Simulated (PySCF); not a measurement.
C₅H₁₁P.
Bonds: C1–C2 (double), C2–C3, C3–P4, P4–C5, C5–C6. Hydrogens: H7, H8 on C1; H9 on C2; H10, H11 on C3; H12 on P4; H13, H14 on C5; H15, H16, H17 on C6.

The same species was optimised twice, with GFN2-xTB and with PBE0-D3(BJ)/def2-SVP (PySCF), and the same property calculations (PySCF, gas phase) were run on both structures.

| coordinate | GFN2-xTB | PBE0-D3(BJ)/def2-SVP | change |
| --- | --- | --- | --- |
| C1=C2 (Å) | 1.321 | 1.335 | +0.014 |
| C2–C3 (Å) | 1.489 | 1.492 | +0.003 |
| P4–C5 (Å) | 1.866 | 1.863 | -0.003 |
| C3–P4 (Å) | 1.876 | 1.873 | -0.003 |
| C5–C6 (Å) | 1.523 | 1.522 | -0.001 |
| C3–P4–C5 (°) | 97.8 | 99.7 | +1.9 |
| C1–C2–C3 (°) | 124.0 | 125.2 | +1.2 |
| P4–C5–C6 (°) | 111.1 | 112.2 | +1.1 |
| C2–C3–P4 (°) | 110.0 | 111.0 | +1.0 |
| C1–C2–C3–P4 (°) | -109 | -112 | -3 |
| C2–C3–P4–C5 (°) | 165 | 171 | +6 |
| C3–P4–C5–C6 (°) | -169 | -169 | 0 |

Rotational constants: A = 8886, B = 1130, C = 1117 MHz (GFN2-xTB) against A = 9574, B = 1092, C = 1076 MHz (PBE0-D3(BJ)/def2-SVP). Point groups within 0.08 Å: C1 and C1.

On the GFN2-xTB structure: lowest singlet, TDDFT (eV) 6.26 [CAM-B3LYP/def2-SVPD]; isotropic polarisability (au) 89.3 [CAM-B3LYP/def2-SVPD]; HOMO (eV) -8.11 [CAM-B3LYP/def2-SVPD]; LUMO (eV) 1.21 [CAM-B3LYP/def2-SVPD]; dipole (D) 1.27 [CAM-B3LYP/def2-SVPD]; HOMO (eV) -6.82 [PBE0/pcSseg-1]; LUMO (eV) 0.23 [PBE0/pcSseg-1]; dipole (D) 1.29 [PBE0/pcSseg-1]; GIAO shielding of C1 (ppm) 65.4 [PBE0/pcSseg-1]; GIAO shielding of C2 (ppm) 42.6 [PBE0/pcSseg-1]; GIAO shielding of C3 (ppm) 149.1 [PBE0/pcSseg-1]; GIAO shielding of P4 (ppm) 395.4 [PBE0/pcSseg-1]; GIAO shielding of C5 (ppm) 163.4 [PBE0/pcSseg-1]; GIAO shielding of C6 (ppm) 172.6 [PBE0/pcSseg-1].

**Question.** What do these properties become on the PBE0-D3(BJ)/def2-SVP structure?

**Answer.** 
| property | level | on GFN2-xTB | on PBE0-D3(BJ)/def2-SVP | change |
| --- | --- | --- | --- | --- |
| lowest singlet, TDDFT (eV) | CAM-B3LYP/def2-SVPD | 6.26 | 6.20 | -0.06 |
| isotropic polarisability (au) | CAM-B3LYP/def2-SVPD | 89.3 | 91.1 | +1.8 |
| HOMO (eV) | CAM-B3LYP/def2-SVPD | -8.11 | -8.04 | +0.07 |
| LUMO (eV) | CAM-B3LYP/def2-SVPD | 1.21 | 1.21 | 0.00 |
| dipole (D) | CAM-B3LYP/def2-SVPD | 1.27 | 1.34 | +0.07 |
| energy, GFN2-xTB geometry as zero (kcal/mol) | CAM-B3LYP/def2-SVPD | 0.0 | -1.1 | -1.1 |
| HOMO (eV) | PBE0/pcSseg-1 | -6.82 | -6.75 | +0.07 |
| LUMO (eV) | PBE0/pcSseg-1 | 0.23 | 0.17 | -0.06 |
| dipole (D) | PBE0/pcSseg-1 | 1.29 | 1.35 | +0.06 |
| energy, GFN2-xTB geometry as zero (kcal/mol) | PBE0/pcSseg-1 | 0.0 | -0.9 | -0.9 |
| GIAO shielding of C1 (ppm) | PBE0/pcSseg-1 | 65.4 | 61.3 | -4.1 |
| GIAO shielding of C2 (ppm) | PBE0/pcSseg-1 | 42.6 | 40.0 | -2.6 |
| GIAO shielding of C3 (ppm) | PBE0/pcSseg-1 | 149.1 | 149.8 | +0.7 |
| GIAO shielding of P4 (ppm) | PBE0/pcSseg-1 | 395.4 | 386.3 | -9.1 |
| GIAO shielding of C5 (ppm) | PBE0/pcSseg-1 | 163.4 | 163.5 | +0.1 |
| GIAO shielding of C6 (ppm) | PBE0/pcSseg-1 | 172.6 | 171.1 | -1.5 |

The heavy atoms differ by 0.074 Å rms after alignment. Among bonds between heavy atoms C1=C2 changes most (+0.014 Å). Changes are differences of the printed values. Neither structure is proved a minimum here.

The values belong to the conformer `[CH2:1]=[CH:2][CH2:3][PH:4][CH2:5][CH3:6]`: C1–C2–C3–P4 -112°, C2–C3–P4–C5 171°, C3–P4–C5–C6 -169°.

Wall-clock times with 17 atoms in the input: PBE0-D3(BJ)/def2-SVP geometry optimisation, 24 s; PBE0/pcSseg-1 NMR shielding (2 runs), 13 to 47 s each; TDDFT CAM-B3LYP/def2-SVPD (2 runs), 72 to 74 s each. They ran on one thread of AMD EPYC 9R45 (where recorded). This isn't a like-for-like benchmark. Some hosts were shared, so the times are rough.
